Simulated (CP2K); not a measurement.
# C2H6N2O (SMILES [H]/N=C\OCN): GFN0-xTB

What is the energy difference between two shapes of C2H6N2O at GFN0-xTB? 

The calculation is run with CP2K 2026.2.

2 further runs of the same task are left out: 2 set aside as unsound or not needed.

## (1) The molecule

The species is C2H6N2O (11 atoms), meant as a singlet with charge 0. As SMILES, `[H]/N=C\OCN`. Geometry: relaxed at GFN2-xTB. This is one conformer, not always the lowest.

Bond lengths: N1–C2 1.248 Å, C2–O3 1.343 Å, O3–C4 1.414 Å, C4–N5 1.437 Å, N1–H6 1.017 Å, C2–H7 1.086 Å, C4–H8 1.113 Å, C4–H9 1.101 Å, N5–H10 1.013 Å, N5–H11 1.011 Å. Some angles: N1–C2–O3 131.7°, C2–O3–C4 118.5°, O3–C4–N5 106.8°, N1–C2–H7 118.7°, O3–C2–H7 109.7°, C2–N1–H6 116.6°, O3–C4–H8 108.5°, O3–C4–H9 110.3°, N5–C4–H8 114.4°, N5–C4–H9 108.2°.

## (2) A single-point energy at GFN0-xTB

mol.inp reads:

```
&GLOBAL
  PROJECT_NAME mol
  RUN_TYPE ENERGY
  PRINT_LEVEL MEDIUM
&END GLOBAL

&FORCE_EVAL
  METHOD QUICKSTEP
  &DFT
    # Quickstep
    &QS
      METHOD XTB
      EPS_DEFAULT 1.0E-10
      &XTB
        GFN_TYPE 0
        CHECK_ATOMIC_CHARGES F
      &END XTB
    &END QS
    &POISSON
      PERIODIC NONE
      POISSON_SOLVER ANALYTIC
    &END POISSON
    # self-consistent field
    &SCF
      SCF_GUESS ATOMIC
      EPS_SCF 1.0E-07
      MAX_SCF 150
      ADDED_MOS 4
      &DIAGONALIZATION
        ALGORITHM STANDARD
      &END DIAGONALIZATION
      &MIXING
        METHOD DIRECT_P_MIXING
        ALPHA 0.4
      &END MIXING
    &END SCF
    &PRINT
      &MOMENTS
        PERIODIC F
        REFERENCE COM
        MAX_MOMENT 1
      &END MOMENTS
      &MO ON
        ENERGIES T
        OCCUPATION_NUMBERS T
        NDIGITS 6
        &EACH
          QS_SCF 0
        &END EACH
        ADD_LAST NUMERIC
      &END MO
      &HIRSHFELD OFF
      &END HIRSHFELD
    &END PRINT
  &END DFT
  &SUBSYS
    &CELL
      ABC 10.7 12.7 10.5
      PERIODIC NONE
    &END CELL
    &COORD
      N      4.682825     8.717675     5.649080
      C      5.725215     8.103625     5.957240
      O      6.114405     6.837385     5.734630
      C      5.232075     5.972285     5.047010
      N      5.776775     4.647845     5.160670
      H      3.977165     8.190505     5.141400
      H      6.501905     8.634435     6.499050
      H      5.123235     6.336995     4.000950
      H      4.240505     5.978605     5.525790
      H      6.722835     4.623075     4.798410
      H      5.209385     3.982325     4.652560
    &END COORD
  &END SUBSYS
&END FORCE_EVAL
```

Launch:

```console
$ OMP_NUM_THREADS=1 cp2k.psmp -i mol.inp > mol.out 2>&1
```

The log of the run:

```text
CP2K| version string:                                       CP2K version 2026.2
 CP2K| Input file name                                                   mol.inp

 GLOBAL| Basis set file name                                           BASIS_SET
 GLOBAL| Potential file name                                           POTENTIAL
 GLOBAL| Coordinate file name                                      __STD_INPUT__
 GLOBAL| Method name                                                        CP2K
 GLOBAL| Project name                                                        mol
 GLOBAL| Run type                                                         ENERGY
 GLOBAL| FFT library                                                       FFTW3
 GLOBAL| Diagonalization library                                       ScaLAPACK
 GLOBAL| Global print level                                               MEDIUM
 GLOBAL| Total number of message passing processes                             1
 GLOBAL| Number of threads for this process                                    1
 GLOBAL| CPU model name                                                  UNKNOWN

 CELL| Volume [angstrom^3]:                                          1426.845000
 CELL| Vector a [angstrom]:      10.700     0.000     0.000   |a| =    10.700000
 CELL| Vector b [angstrom]:       0.000    12.700     0.000   |b| =    12.700000
 CELL| Vector c [angstrom]:       0.000     0.000    10.500   |c| =    10.500000
 CELL| Angle (b,c), alpha [degree]:                                    90.000000
 CELL| Angle (a,c), beta  [degree]:                                    90.000000
 CELL| Angle (a,b), gamma [degree]:                                    90.000000
 CELL| Numerically orthorhombic:                                             YES
 CELL| Periodicity                                                          NONE

 GENERATE|  Preliminary Number of Bonds generated:                             0
 GENERATE|  Achieved consistency in connectivity generation.

 xTB| Parameter file                                             xTB0_parameters
 xTB| Basis expansion STO-NG                                                   6
 xTB| Basis expansion STO-NG for Hydrogen                                      4
 xTB| Repulsive pair potential accuracy                               0.1000E-09
 xTB| Repulsive enhancement factor                                     -0.090000
 xTB| Halogen interaction potential                                            T
 xTB| Halogen interaction potential cutoff radius                         20.000
 xTB| Nonbonded interactions                                                   F
 xTB| vdW potential type:                                                  DFTD4
 xTB| D4 Dispersion: Parameter                                         dftd3.dat
 xTB| Huckel constants ks kp kd                        2.000     2.487     2.270
 xTB| Huckel constants ksp k2sh                                  2.243     1.124
 xTB| Mataga-Nishimoto exponent                                            2.000
 xTB| Repulsion potential exponent                                         1.500
 xTB| Coordination number scaling kcn(s) kcn(p) kc     0.006    -0.003    -0.005
 xTB| Electronegativity scaling                                            0.000
 xTB| Halogen potential scaling kxr kx2                          1.300     0.440
 xTB| SCC mixer:                                                       NONE
 xTB| tblite accuracy:                                                 1.000E+00
 xTB| tblite SCC mixer damping:                                            0.400
 xTB| tblite SCC mixer iterations:                                           250
 xTB| tblite SCC mixer memory:                                               250
 xTB| tblite SCC mixer solver:                                         GVD
 xTB| tblite SCC mixer omega0:                                         1.000E-02
 xTB| tblite SCC mixer min weight:                                     1.000E+00
 xTB| tblite SCC mixer max weight:                                     1.000E+05
 xTB| tblite SCC mixer weight factor:                                  1.000E-02

 vdW POTENTIAL|                                                   Pair Potential
 vdW POTENTIAL|          DFT-D4(Version 4.0)
 vdW POTENTIAL|          see
 vdW POTENTIAL|          E. Caldeweyher et al, PCCP 22: 8499 (2020)
 vdW POTENTIAL|          E. Caldeweyher et al, JCP 150: 154122 (2019)
 vdW POTENTIAL|          E. Caldeweyher et al, JCP 147: 034112 (2017)

 ATOMIC KIND INFORMATION

  1. Atomic kind: N                                     Number of atoms:       2

     Orbital Basis Set                                           Nitrogen_STO-6G

       Number of orbital shell sets:                                           2
       Number of orbital shells:                                               2
       Number of primitive Cartesian functions:                               12
       Number of Cartesian basis functions:                                    4
       Number of spherical basis functions:                                    4
       Norm type:                                                              2

     AE Potential information for                                       Nitrogen
       Gaussian exponent of the core charge distribution:               3.555556
       Electronic configuration (s p d ...):                       2   3   0   0

  2. Atomic kind: C                                     Number of atoms:       2

     Orbital Basis Set                                             Carbon_STO-6G

       Number of orbital shell sets:                                           2
       Number of orbital shells:                                               2
       Number of primitive Cartesian functions:                               12
       Number of Cartesian basis functions:                                    4
       Number of spherical basis functions:                                    4
       Norm type:                                                              2

     AE Potential information for                                         Carbon
       Gaussian exponent of the core charge distribution:               3.373250
       Electronic configuration (s p d ...):                       2   2   0   0

  3. Atomic kind: O                                     Number of atoms:       1

     Orbital Basis Set                                             Oxygen_STO-6G

       Number of orbital shell sets:                                           2
       Number of orbital shells:                                               2
       Number of primitive Cartesian functions:                               12
       Number of Cartesian basis functions:                                    4
       Number of spherical basis functions:                                    4
       Norm type:                                                              2

     AE Potential information for                                         Oxygen
       Gaussian exponent of the core charge distribution:               3.753049
       Electronic configuration (s p d ...):                       2   4   0   0

  4. Atomic kind: H                                     Number of atoms:       6

     Orbital Basis Set                                           Hydrogen_STO-4G

       Number of orbital shell sets:                                           2
       Number of orbital shells:                                               2
       Number of primitive Cartesian functions:                               16
       Number of Cartesian basis functions:                                    2
       Number of spherical basis functions:                                    2
       Norm type:                                                              2

     AE Potential information for                                       Hydrogen
       Gaussian exponent of the core charge distribution:              12.500000
       Electronic configuration (s p d ...):                       1   0   0   0

 MOLECULE KIND INFORMATION

 All atoms are their own molecule, skipping detailed information

 TOTAL NUMBERS AND MAXIMUM NUMBERS

  Total number of            - Atomic kinds:                                   4
                             - Atoms:                                         11
                             - Shell sets:                                    22
                             - Shells:                                        22
                             - Primitive Cartesian functions:                156
                             - Cartesian basis functions:                     32
                             - Spherical basis functions:                     32

  Maximum angular momentum of the orbital basis functions:                     1

 MODULE QUICKSTEP: ATOMIC COORDINATES IN ANGSTROM

   Atom Kind Element         X             Y             Z       Z(eff)     Mass
      1    1 N     7      4.682825      8.717675      5.649080   5.0000  14.0067
      2    2 C     6      5.725215      8.103625      5.957240   4.0000  12.0107
      3    3 O     8      6.114405      6.837385      5.734630   6.0000  15.9994
      4    2 C     6      5.232075      5.972285      5.047010   4.0000  12.0107
      5    1 N     7      5.776775      4.647845      5.160670   5.0000  14.0067
      6    4 H     1      3.977165      8.190505      5.141400   1.0000   1.0079
      7    4 H     1      6.501905      8.634435      6.499050   1.0000   1.0079
      8    4 H     1      5.123235      6.336995      4.000950   1.0000   1.0079
      9    4 H     1      4.240505      5.978605      5.525790   1.0000   1.0079
     10    4 H     1      6.722835      4.623075      4.798410   1.0000   1.0079
     11    4 H     1      5.209385      3.982325      4.652560   1.0000   1.0079

                        added MOs                                         4    0
                        --------------------------------------------------------
                        No outer SCF

 PW_GRID| Information for grid number                                          1
 PW_GRID| Cutoff [a.u.]                                                      1.0
 PW_GRID| spherical cutoff:                                                   NO
 PW_GRID|   Bounds   1             -4       4                Points:           9
 PW_GRID|   Bounds   2             -6       5                Points:          12
 PW_GRID|   Bounds   3             -4       4                Points:           9
 PW_GRID| Volume element (a.u.^3)   9.906         Volume (a.u.^3)      9628.8275
 PW_GRID| Grid span                                                    FULLSPACE

 POISSON| Solver                                                        ANALYTIC
 POISSON| Periodicity                                                       NONE

 EEQ| Molecular solver time[s]                                             0.000

 Extrapolation method: initial_guess

 Number of electrons:                                                         30
 Number of occupied orbitals:                                                 15
 Number of molecular orbitals:                                                19

 Number of orbital functions:                                                 32
 Number of independent orbital functions:                                     32

 MO| EIGENVALUES AND OCCUPATION NUMBERS
 MO|
 MO|  Index      Eigenvalue [a.u.]        Eigenvalue [eV]             Occupation
 MO|      1              -0.705718             -19.203565               2.000000
 MO|      2              -0.700942             -19.073605               2.000000
 MO|      3              -0.681922             -18.556048               2.000000
 MO|      4              -0.624998             -17.007054               2.000000
 MO|      5              -0.600811             -16.348901               2.000000
 MO|      6              -0.580576             -15.798289               2.000000
 MO|      7              -0.564139             -15.351003               2.000000
 MO|      8              -0.546559             -14.872623               2.000000
 MO|      9              -0.538752             -14.660192               2.000000
 MO|     10              -0.521487             -14.190392               2.000000
 MO|     11              -0.500385             -13.616175               2.000000
 MO|     12              -0.472377             -12.854044               2.000000
 MO|     13              -0.445696             -12.128015               2.000000
 MO|     14              -0.440542             -11.987755               2.000000
 MO|     15              -0.417208             -11.352797               2.000000
 MO|     16              -0.247335              -6.730339               0.000000
 MO|     17              -0.167066              -4.546095               0.000000
 MO|     18              -0.148219              -4.033234               0.000000
 MO|     19              -0.113808              -3.096883               0.000000
 MO| Sum:                                                              30.000000
 MO| E(Fermi):           -0.417208 a.u.        -11.352797 eV
 MO| Band gap:            0.169872 a.u.          4.622457 eV

 Diagonalization                       Time:      0.00            -16.6898723055
  Core Hamiltonian energy:                                    -16.68422738830744
  Repulsive potential energy:                                   0.14105398480776
  SRB Correction energy:                                       -0.04784962345559
  Charge equilibration energy:                                 -0.14406841494613
  Dispersion energy:                                           -0.00263048703510

  Total energy:                                               -16.68987230548092

 MULLIKEN POPULATION ANALYSIS

  # Atom   Element   Kind        Atomic population                    Net charge
       1     N          1                 5.736664                     -0.736664
       5     N          1                 5.445261                     -0.445261
       2     C          2                 3.475124                      0.524876
       4     C          2                 3.572025                      0.427975
       3     O          3                 6.043542                     -0.043542
       6     H          4                 0.861163                      0.138837
       7     H          4                 1.042182                     -0.042182
       8     H          4                 1.059445                     -0.059445
       9     H          4                 1.049919                     -0.049919
      10     H          4                 0.862826                      0.137174
      11     H          4                 0.851849                      0.148151
 # Total charge                          30.000000                     -0.000000

 TB_DIPOLE| Dipole type                                             non-periodic
 TB_DIPOLE| Ref. Point [Bohr]      10.40658520      12.84890180      10.36133904
 TB_DIPOLE| Moment [a.u.]           0.77820054      -1.24324434      -0.28103274
 TB_DIPOLE| Moment [Debye]          1.97798828      -3.16001162      -0.71431390
 TB_DIPOLE| Derivative [a.u.]       0.00000000       0.00000000       0.00000000

 MO| EIGENVALUES AND OCCUPATION NUMBERS
 MO|
 MO|  Index      Eigenvalue [a.u.]        Eigenvalue [eV]             Occupation
 MO|      1              -0.705718             -19.203565               2.000000
 MO|      2              -0.700942             -19.073605               2.000000
 MO|      3              -0.681922             -18.556048               2.000000
 MO|      4              -0.624998             -17.007054               2.000000
 MO|      5              -0.600811             -16.348901               2.000000
 MO|      6              -0.580576             -15.798289               2.000000
 MO|      7              -0.564139             -15.351003               2.000000
 MO|      8              -0.546559             -14.872623               2.000000
 MO|      9              -0.538752             -14.660192               2.000000
 MO|     10              -0.521487             -14.190392               2.000000
 MO|     11              -0.500385             -13.616175               2.000000
 MO|     12              -0.472377             -12.854044               2.000000
 MO|     13              -0.445696             -12.128015               2.000000
 MO|     14              -0.440542             -11.987755               2.000000
 MO|     15              -0.417208             -11.352797               2.000000
 MO|     16              -0.247335              -6.730339               0.000000
 MO|     17              -0.167066              -4.546095               0.000000
 MO|     18              -0.148219              -4.033234               0.000000
 MO|     19              -0.113808              -3.096883               0.000000
 MO| Sum:                                                              30.000000
 MO| E(Fermi):           -0.417208 a.u.        -11.352797 eV
 MO| Band gap:            0.169872 a.u.          4.622457 eV

 ENERGY| Total FORCE_EVAL ( QS ) energy [hartree]            -16.689872305480918

 MEMORY| Estimated peak process memory [MiB]                                 141

 -------------------------------------------------------------------------------
 ----                             MULTIGRID INFO                            ----
 -------------------------------------------------------------------------------
 total grid count     :          2756              cutoff [a.u.]            1.00

 -------------------------------------------------------------------------------
 -                                                                             -
 -                                T I M I N G                                  -
 -                                                                             -
 -------------------------------------------------------------------------------
 SUBROUTINE                       CALLS  ASD         SELF TIME        TOTAL TIME
                                MAXIMUM       AVERAGE  MAXIMUM  AVERAGE  MAXIMUM
 CP2K                                 1  1.0    0.002    0.002    0.012    0.012
 qs_init_subsys                       1  2.0    0.001    0.001    0.005    0.005
 qs_energies                          1  2.0    0.000    0.000    0.004    0.004
 parser_read_line                   505  3.0    0.000    0.000    0.002    0.002
 parser_read_line_low                 4  4.0    0.002    0.002    0.002    0.002
 qs_energies_init_hamiltonians        1  3.0    0.000    0.000    0.001    0.001
 init_scf_run                         1  3.0    0.000    0.000    0.001    0.001
 build_gfn0_xtb_matrices              1  4.0    0.001    0.001    0.001    0.001
 calculate_dm_sparse                  2  5.5    0.000    0.000    0.001    0.001
 cp_dbcsr_plus_fm_fm_t                2  6.5    0.000    0.000    0.001    0.001
 scf_env_initial_rho_setup            1  4.0    0.000    0.000    0.001    0.001
 do_nonscf                            1  3.0    0.000    0.000    0.001    0.001
 scf_c_write_parameters               1  3.0    0.001    0.001    0.001    0.001
 calculate_first_density_matrix       1  5.0    0.000    0.000    0.001    0.001
 qs_env_setup                         1  3.0    0.000    0.000    0.001    0.001
 -------------------------------------------------------------------------------

 -------------------------------------------------------------------------------
```

It took 0.18 s on 1 thread of Arm Neoverse V2, shared host.

(Part 1 of 2 ends here.)
